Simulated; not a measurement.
in.yaml

```yaml
crystal:
  periodic: [false, false, false]
  atoms:
    - {symbol: Cl, position_ang: [0.000000, 0.000000, 0.000000]}
    - {symbol: H, position_ang: [0.000000, 0.000000, 4.326000]}
basis:
  gaussian: {orbitals: cc-pVDZ}
magnetization: {spin_polarized: true, initial_magnetization: 0}
correlation: {method: ccsdt_q_b, electrons: outside_noble_gas}
```

```sh
$ dft run in.yaml --threads 1 --pin off --events-out ev --progress --plain --max-ram 2393MiB
```

Output:

```
367 factors; integrals over basis functions are off by at most 2.0e-7 eV
mean field evaluation 1: about -12507.2075 eV, gradient 1.3e1 eV
mean field evaluation 2: about -12507.2075 eV, gradient 1.3e1 eV
mean field evaluation 4: about -12500.7902 eV, gradient 2.1e1 eV
mean field evaluation 8: about -12510.9042 eV, gradient 2.2e0 eV
mean field evaluation 16: about -12511.8728 eV, gradient 5.8e0 eV
mean field evaluation 32: about -12516.4334 eV, gradient 2.9e-8 eV
mean field evaluation 64: about -12510.9614 eV, gradient 2.7e-3 eV
mean field evaluation 96: about -12516.4265 eV, gradient 7.1e-1 eV
mean field evaluation 128: about -12516.4330 eV, gradient 7.3e-2 eV
mean field evaluation 160: about -12516.4334 eV, gradient 9.8e-4 eV
...
cycle  12  -3.48200385 eV  change    2.3e-6 eV  update   2.7e-5
cycle  13  -3.48201713 eV  change   -1.3e-5 eV  update   2.2e-5
cycle  14  -3.48203872 eV  change   -2.2e-5 eV  update   1.3e-5
cycle  15  -3.48203975 eV  change   -1.0e-6 eV  update   6.4e-6
cycle  16  -3.48203680 eV  change    2.9e-6 eV  update   3.9e-6
cycle  17  -3.48203589 eV  change    9.2e-7 eV  update   2.4e-6
cycle  18  -3.48203622 eV  change   -3.3e-7 eV  update   1.9e-6
cycle  19  -3.48203641 eV  change   -1.9e-7 eV  update   1.7e-6
cycle  20  -3.48203648 eV  change   -6.5e-8 eV  update   1.5e-6
cycle  21  -3.48203652 eV  change   -4.6e-8 eV  update   9.9e-7
perturbative correction -0.00394805 eV, -0.0001450883 hartree
Total energy: -12519.91938574 eV, -460.0985511200 hartree
```

Ran on 1 thread of Arm Neoverse V1, shared host: 4.3 s wall, 0.11 GiB peak host memory.
